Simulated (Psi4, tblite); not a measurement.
Two rigid molecules brought together: CH4 ··· Br2 (SMILES C and BrBr), singlet. Monomers: optimised at B3LYP-D3(BJ) (def2-TZVP), held rigid. Orientation: a random orientation, not optimised. R is the distance of the centres of mass, along which the second monomer moves.

Geometry at R = 4.20 Å (first 5 atoms: monomer A):
```
7

C      0.0000     0.0000     0.0000
H     -0.2599     0.8724     0.5979
H      0.8874     0.2175    -0.5928
H      0.2009    -0.8443     0.6580
H     -0.8284    -0.2456    -0.6631
Br     0.9058     0.8454    -3.7693
Br     1.5235    -1.3325    -4.2570
```

- GFN2-xTB (tblite)
- SAPT0/jun-cc-pVDZ, frozen core (Psi4)

Interaction energies in kcal/mol:

| R / Å | GFN2-xTB |
|---|---|
| 3.58 | 0.75 |
| 3.81 | -0.28 |
| 3.97 | -0.55 |
| 4.20 | -0.65 |
| 4.39 | -0.62 |
| 4.56 | -0.56 |
| 4.94 | -0.40 |
| 5.17 | -0.32 |
| 5.68 | -0.19 |
| 6.37 | -0.09 |
| 7.44 | -0.03 |
| 8.66 | -0.01 |

Question: What does SAPT0/jun-cc-pVDZ give at the same points?

Answer: 3.58: 2.35; 3.81: 0.85; 3.97: 0.32; 4.20: -0.05; 4.39: -0.16; 4.56: -0.20; 4.94: -0.18; 5.17: -0.15; 5.68: -0.10; 6.37: -0.05; 7.44: -0.02; 8.66: -0.01 (kcal/mol).
